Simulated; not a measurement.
Input (RI-MP2/cc-pV(T+d)Z):
A basis named .json is the Basis Set Exchange file of that set.

Input:
```yaml
crystal:
  periodic: [false, false, false]
  atoms:
    - {symbol: C, position_ang: [1.54226198, 0.72996162, 0.05913173]}
    - {symbol: C, position_ang: [0.03147153, 0.87647747, 0.07696837]}
    - {symbol: S, position_ang: [-0.75215962, -0.79176236, -0.15332890]}
    - {symbol: H, position_ang: [-2.03095721, -0.51767938, 0.19283843]}
    - {symbol: H, position_ang: [-0.35906008, 1.29008580, 1.00363141]}
    - {symbol: H, position_ang: [-0.34842124, 1.44480575, -0.77233556]}
    - {symbol: H, position_ang: [1.97076533, 1.73043328, 0.13310748]}
    - {symbol: H, position_ang: [1.90704565, 0.14971257, 0.90670344]}
    - {symbol: H, position_ang: [1.90018607, 0.28177778, -0.86753168]}
    - {symbol: H, position_ang: [-0.44740576, -1.34957244, 1.04024839]}
basis:
  gaussian:
    orbitals: cc-pV_T+d_Z.json
    fitting: {mean_field: def2-universal-jkfit, correlation: cc-pVTZ-RIFIT.json}
total_charge: 1
magnetization: {spin_polarized: false}
correlation: {method: mp2, electrons: outside_noble_gas}
```

Output:

```
Functional definition: HF
integrals: 0.15 GiB planned
404 factors; integrals over basis functions are off by at most 1.3e0 eV
mean field: 0.41 GiB planned
mean field evaluation 1: about -12978.7316 eV, gradient 4.0e1 eV
mean field evaluation 2: about -12982.1749 eV, gradient 2.0e1 eV
mean field evaluation 4: about -12983.1655 eV, gradient 8.4e-1 eV
mean field -12983.16913923 eV, -477.1226655586 hartree, gradient 9.5e-7 eV, S^2 0.000000; 0 other end points of the search recorded, 0 dependent functions left out
7 core orbitals not correlated
494 factors; their error is unknown
reference -12983.16913923 eV, -477.1226655586 hartree; 10, 10 occupied and 180, 180 virtual orbitals, 494 factors
second order -14.46343570 eV of doubles, -0.00000000 eV of singles
Total energy: -12997.63257493 eV, -477.6541870168 hartree
```

It need not be the lowest isomer of its formula.
